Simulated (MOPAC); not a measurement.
# C2H3F2 (SMILES [CH2]C(F)F) at PM3

Aim: a geometry optimisation of C2H3F2. 

The calculation is run with MOPAC 23.2.5.

13 further runs of the same task are left out: 13 set aside as unsound or not needed.

## (1) The molecule

The species is C2H3F2 (7 atoms), meant as a doublet with charge 0. SMILES: `[CH2]C(F)F`. All atoms were displaced at random from a relaxed shape. The run starts from this shape.

Bond lengths: C1–C2 1.479 Å, C2–F3 1.353 Å, C2–F4 1.387 Å, C1–H5 1.067 Å, C1–H6 1.073 Å, C2–H7 1.108 Å. Angles: C1–C2–F3 111.0°, C1–C2–F4 109.2°, F3–C2–F4 108.3°, C1–C2–H7 114.0°, F3–C2–H7 108.6°, F4–C2–H7 105.4°, C2–C1–H5 120.2°, C2–C1–H6 119.4°, H5–C1–H6 119.7°.

## (2) A geometry optimisation at PM3

Input file run.mop:

```
PM3 GNORM=0.02 CYCLES=300 PRECISE DISP BONDS EF DOUBLET AUX(PRECISION=6) T=10M THREADS=1
C2H3F2

C     -0.478556     0.737268    -0.017547
C      0.356682    -0.483012     0.009322
F      0.498682    -0.945865     1.272477
F     -0.252636    -1.469996    -0.750542
H     -1.046729     0.980551    -0.887314
H     -0.398399     1.448690     0.781601
H      1.363118    -0.350898    -0.434116
```

The run is started by

```sh
mopac run.mop
```

run.out:

```text
MOPAC v23.2.5
PM3 CALCULATION RESULTS
[...]
 *  GNORM      - EXIT WHEN GRADIENT NORM DROPS BELOW 0.020
[...]
           Empirical Formula: C2 H3 F2  =     7 atoms
      MOLECULAR POINT GROUP   :   C1
[...]
 CYCLE:     1 TIME:   0.008 TIME LEFT: 10.00M  GRAD.:    60.381 HEAT: -73.15784
[...]
 CYCLE:    29 TIME:   0.008 TIME LEFT: 10.00M  GRAD.:     0.020 HEAT: -75.80753
[...]
     SCF FIELD WAS ACHIEVED
[...]
                              SUM =        -75.80753 KCAL/MOL = FINAL HEAT OF FORMATION
          TOTAL ENERGY            =      -1163.23881 EV
          ELECTRONIC ENERGY       =      -2722.53695 EV
          CORE-CORE REPULSION     =       1559.29814 EV
          COSMO AREA              =         90.61 SQUARE ANGSTROMS
          COSMO VOLUME            =         72.87 CUBIC ANGSTROMS
          GRADIENT NORM           =          0.01981          =       0.00749 PER ATOM
          IONIZATION POTENTIAL    =         10.646585 EV
          ALPHA SOMO LUMO (EV)    =        -10.647  1.683
          BETA  SOMO LUMO (EV)    =        -13.066 -0.030
          NO. OF ALPHA ELECTRONS  =         13
          NO. OF BETA  ELECTRONS  =         12
          MOLECULAR WEIGHT        =         65.0425         POINT GROUP:  Cs
[...]
                             CARTESIAN COORDINATES
   1    C       -0.451592781     0.786594272    -0.039625216
   2    C        0.342936765    -0.474453945    -0.007220729
   3    F        0.489465604    -0.991497873     1.240180521
   4    F       -0.232182734    -1.495732575    -0.693544509
   5    H       -1.082626984     1.017316788    -0.887346403
   6    H       -0.448493842     1.460401184     0.806567384
   7    H        1.354695294    -0.289338724    -0.432969302
           Empirical Formula: C2 H3 F2  =     7 atoms
      MOLECULAR POINT GROUP   :   Cs
[...]
              NET ATOMIC CHARGES AND DIPOLE CONTRIBUTIONS
  ATOM NO.   TYPE          CHARGE      No. of ELECS.   s-Pop       p-Pop
    1          C          -0.235263        4.2353     1.23886     2.99640
    2          C           0.239220        3.7608     1.15034     2.61044
    3          F          -0.145389        7.1454     1.77848     5.36691
    4          F          -0.145393        7.1454     1.77848     5.36692
    5          H           0.109516        0.8905     0.89048
    6          H           0.109507        0.8905     0.89049
    7          H           0.067801        0.9322     0.93220
 DIPOLE           X         Y         Z       TOTAL
 POINT-CHG.     0.360     1.512    -0.529     1.642
 HYBRID         0.046     0.329    -0.103     0.348
 SUM            0.406     1.841    -0.632     1.989
[...]
                    (S**2)  =    0.769045
[...]
 * JOB ENDED NORMALLY *
[...]
```

It took 0.1 s on 1 thread of Arm Neoverse N1, shared host.

Step by step:

| step | energy from the first frame kept (eV) | largest force (eV/Å) |
| --- | --- | --- |
| 0 | 0.0000 | 1.6394 |
| 2 | -0.0739 | 1.0832 |
| 4 | -0.1010 | 0.7425 |
| 6 | -0.1068 | 0.6786 |
| 8 | -0.1145 | 0.0630 |
| 10 | -0.1148 | 0.0241 |
| 12 | -0.1148 | 0.0156 |
| 14 | -0.1149 | 0.0108 |
| 16 | -0.1149 | 0.0026 |
| 18 | -0.1149 | 0.0022 |
| 20 | -0.1149 | 0.0030 |
| 22 | -0.1149 | 0.0032 |
| 24 | -0.1149 | 0.0051 |
| 26 | -0.1149 | 0.0026 |
| 28 | -0.1149 | 0.0004 |

After the run. Bond lengths: C1–C2 1.491 Å, C2–F3 1.358 Å, C2–F4 1.358 Å, C1–H5 1.082 Å, C1–H6 1.082 Å, C2–H7 1.113 Å. Angles: C1–C2–F3 113.5°, C1–C2–F4 113.5°, F3–C2–F4 102.9°, C1–C2–H7 109.6°, F3–C2–H7 108.5°, F4–C2–H7 108.5°, C2–C1–H5 120.6°, C2–C1–H6 120.6°, H5–C1–H6 118.8°.

## (3) Outcome

Level: PM3.

| quantity | value |
| --- | --- |
| total energy at the end | -42.74824 Eh |
| dipole moment | 1.99 D |
| HOMO energy (over α and β) | -10.65 eV |
| LUMO energy (over α and β) | -0.03 eV |
| heat of formation | -75.8 kcal/mol |
| ⟨S²⟩ | 0.769 |

At the final geometry: Bond lengths: C1–C2 1.491 Å, C2–F3 1.358 Å, C2–F4 1.358 Å, C1–H5 1.082 Å, C1–H6 1.082 Å, C2–H7 1.113 Å. Angles: C1–C2–F3 113.5°, C1–C2–F4 113.5°, F3–C2–F4 102.9°, C1–C2–H7 109.6°, F3–C2–H7 108.5°, F4–C2–H7 108.5°, C2–C1–H5 120.6°, C2–C1–H6 120.6°, H5–C1–H6 118.8°. The optimisation took 28 steps and changed the energy by -0.115 eV.
